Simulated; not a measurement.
# How the volume per atom of hcp La (model structure) moves with the method

No measured value is used here.

```json
[
 {"level (code)": "LDA", "value (Å³/atom)": "…"},
 {"level (code)": "PBE", "value (Å³/atom)": "37.81"},
 {"level (code)": "PBEsol", "value (Å³/atom)": "34.63"},
 {"level (code)": "r²SCAN", "value (Å³/atom)": "38.16"},
 {"level (code)": "HSE06", "value (Å³/atom)": "39.69"}
]
```

Problem. Fill in the missing entries.

Solution. 
- LDA, value (Å³/atom): 32.75

HSE06: hybrids on metals are sensitive to the k mesh and can open a false gap. K meshes differ between the levels. The program's density-functional and Hartree–Fock values are scalar-relativistic unless marked +SOC, with PAW data made under PBE.

A model structure was made by putting elements into a prototype or built by hand; it is no filed structure, need not be a known phase, and can be a saddle point held by its symmetry.
